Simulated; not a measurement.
An input meant for Al2H3⁺ (charge 1, singlet; atoms displaced at random, 0.08 Å in each coordinate).

```yaml
crystal:
  periodic: [false, false, false]
  atoms:
    - {symbol: Al, position_ang: [0.308532, -1.546101, 0.650922]}
    - {symbol: Al, position_ang: [-0.019624, 1.309417, -0.653521]}
    - {symbol: H, position_ang: [-1.493818, 1.950143, -0.091434]}
    - {symbol: H, position_ang: [0.378541, -3.069651, 0.880781]}
    - {symbol: H, position_ang: [1.233908, 1.524156, -1.396650]}
basis:
  gaussian: {orbitals: cc-pVDZ}
total_charge: 1
hamiltonian: {xc: {name: LC-wPBE}}
accuracy: high
relax: {f_tol: 0.0001, max_steps: 3}
```

```sh
$ dft run in.yaml --threads 2 --pin off --events-out ev --progress --plain --max-ram 4352MiB
```

Shortened log:

```
Functional definition: LC-wPBE
1104 factors; integrals over basis functions are off by at most 2.1e-9 eV
434 factors; integrals over basis functions are off by at most 8.0e-10 eV
mean field evaluation 1: about -13227.9784 eV, gradient 9.2e0 eV
mean field evaluation 2: about -13228.4803 eV, gradient 2.0e0 eV
mean field evaluation 4: about -13228.5175 eV, gradient 7.7e-2 eV
mean field evaluation 8: about -13228.5188 eV, gradient 9.9e-4 eV
mean field evaluation 16: about -13228.5188 eV, gradient 1.4e-7 eV
mean field -13228.51879054 eV, -486.1390989404 hartree, gradient 2.5e-8 eV, S^2 0.000000; 0 other end points of the search recorded, 0 dependent functions left out
reference -13228.51879054 eV, -486.1390989404 hartree; 14, 14 occupied and 37, 37 virtual orbitals, 1104 factors
relax step   1: F+E_penalty+E_count = -13228.51879054 eV  Δ(F+E_penalty+E_count) = +0.000e0 eV  max|allowed force component| = 2.520e0 eV/Å  Δτ_max = 0.0000 Å  (25 SCF iters, accepted)
1105 factors; integrals over basis functions are off by at most 2.4e-9 eV
434 factors; integrals over basis functions are off by at most 7.5e-10 eV
mean field -13229.08080478 eV, -486.1597525825 hartree, gradient 1.9e-8 eV, S^2 0.000000; 0 other end points of the search recorded, 0 dependent functions left out
reference -13229.08080478 eV, -486.1597525825 hartree; 14, 14 occupied and 37, 37 virtual orbitals, 1105 factors
relax step   2: F+E_penalty+E_count = -13229.08080478 eV  Δ(F+E_penalty+E_count) = -5.620e-1 eV  max|allowed force component| = 4.232e-1 eV/Å  Δτ_max = 0.1945 Å  (31 SCF iters, accepted)
1111 factors; integrals over basis functions are off by at most 3.7e-9 eV
434 factors; integrals over basis functions are off by at most 7.0e-10 eV
mean field evaluation 32: about -13229.1243 eV, gradient 4.5e-5 eV
mean field -13229.12427875 eV, -486.1613502214 hartree, gradient 1.9e-8 eV, S^2 0.000000; 0 other end points of the search recorded, 0 dependent functions left out
reference -13229.12427875 eV, -486.1613502214 hartree; 14, 14 occupied and 37, 37 virtual orbitals, 1111 factors
relax step   3: F+E_penalty+E_count = -13229.12427875 eV  Δ(F+E_penalty+E_count) = -4.347e-2 eV  max|allowed force component| = 6.946e-1 eV/Å  Δτ_max = 0.1610 Å  (32 SCF iters, accepted)
Error: geometry relaxation did not converge after 3 steps: max|allowed force component| = 6.95e-1 eV/Å (threshold 1.0e-4). Raise `relax.max_steps` over both its present limit and 3, loosen `relax.f_tol`, or start from a geometry closer to equilibrium. Where this run's directory can be resumed (`checkpoint.write`), a resume goes on for up to `relax.max_steps` more
```

(1) Something in this input is off. What?

Results:

(1) The relaxation is allowed too few steps for its threshold. The SCF steps converged, but the relaxation ran out of steps.

Run time: the run behind this (5 atoms in its input) lasted 4.9 s of wall time on 2 threads of Intel Xeon Platinum 8488C. The host was shared, so the time is rough. The program was a development build.
